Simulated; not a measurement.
# SiH4O (built from SMILES O.[SiH2]): search for a transition state

Wanted: the transition state of a insertion of a carbenoid (form Si1–H2, Si1–O3 and break H2–O3). The guess is relaxed with those distances held, a saddle search follows, and vibrations and two downhill relaxations check it.

Program: an electronic-structure code, Gaussian basis. Level of theory: PBE0-D4, def2-SVP first, then def2-TZVP. These are calculated values, not measurements.

## 1. Where the work starts

The guess: 6 atoms, charge 0, spin multiplicity 1.

Atoms are counted from 1 here; the program's logs count them from 0.

Bond lengths: Si1–H2 1.688 Å, Si1–H4 1.474 Å, Si1–H5 1.465 Å, H2–O3 1.157 Å, O3–H6 0.958 Å. Angles: H2–Si1–H4 113.2°, H2–Si1–H5 117.5°, H4–Si1–H5 102.0°, Si1–H2–O3 98.0°, H2–O3–H6 110.7°.

As a file:

```xyz
6
charge 0, multiplicity 1
Si   -0.62630    0.51510   -0.59330
H     1.01420    0.12000   -0.55590
O     1.06740   -0.24720    0.54050
H    -1.50750   -0.64730   -0.37910
H    -1.11840    1.45830    0.41330
H     1.17060   -1.19890    0.57450
```

Distances that are to change: Si1–H2 1.69 Å, Si1–O3 2.18 Å, H2–O3 1.16 Å.

## 2. Relaxing the guess with the reacting distances held

hold/in.yaml

```yaml
crystal:
  periodic: [false, false, false]
  atoms:
    - {symbol: Si, position_ang: [-0.626300, 0.515100, -0.593300]}
    - {symbol: H, position_ang: [1.014200, 0.120000, -0.555900]}
    - {symbol: O, position_ang: [1.067400, -0.247200, 0.540500]}
    - {symbol: H, position_ang: [-1.507500, -0.647300, -0.379100]}
    - {symbol: H, position_ang: [-1.118400, 1.458300, 0.413300]}
    - {symbol: H, position_ang: [1.170600, -1.198900, 0.574500]}
basis:
  gaussian: {orbitals: def2-SVP}
hamiltonian: {xc: pbe0, dispersion: d4}
relax: {f_tol: 0.04, max_steps: 150, escape_saddle: false, constraints: [{distance: [0, 1]}, {distance: [0, 2]}, {distance: [1, 2]}]}
```

Run with:

```sh
$ dft run in.yaml --threads 2 --pin off --events-out ev --progress --plain --max-ram 4352MiB
```

Further steps of the session: A starting Hessian; Saddle search in the small basis; Saddle search in triple zeta; Vibrations at the point found; Relaxing after a step of 0.30 Å one way along the mode; Relaxing after a step of 0.30 Å the other way along the mode.

Before running it: what results should come out? Wanted: imaginary mode; barrier from the start side; barrier from the end side; energy of the step; pairs that change; zero-point energy at the saddle.

**Answer**, as computed:

| quantity | value |
| --- | --- |
| imaginary mode | 1526i cm⁻¹ |
| barrier from the start side | 0.889 eV |
| barrier from the end side | 3.409 eV |
| energy of the step | -2.520 eV |
| pairs that change | Si1–H2 formed, Si1–O3 tightened, H2–O3 broken |
| zero-point energy at the saddle | 0.941 eV |

**Reading.** One imaginary mode, 1526i cm⁻¹, makes this a first-order saddle. Going downhill both ways gives the intended start and end. At PBE0-D4/def2-TZVP the electronic barrier is 0.889 eV, about 35 kT at 298 K, and the step runs 2.520 eV downhill. The barrier is thin enough for tunnelling; the leading (Wigner) term alone is a factor of 3.3 at 298 K. A step off the saddle overshot and began above it in energy, so the link to its end is likely but not proven. The ends are the nearest minima, not always the lowest complexes.

Cost: 8 timed runs behind this (inputs of 6 atoms) took 0.55 to 26 s of wall time each (median 7.6 s), on 2 threads of Arm Neoverse V1. Of these: PBE0-D4/def2-SVP (2 runs), 3.6 to 15 s each; PBE0-D4/def2-TZVP (2 runs), 9 to 12 s each; PBE0-D4/def2-TZVP vibrational analysis, 26 s. Each time covers all that its run computed. The hosts were shared, so the times are rough. The program was a development build.
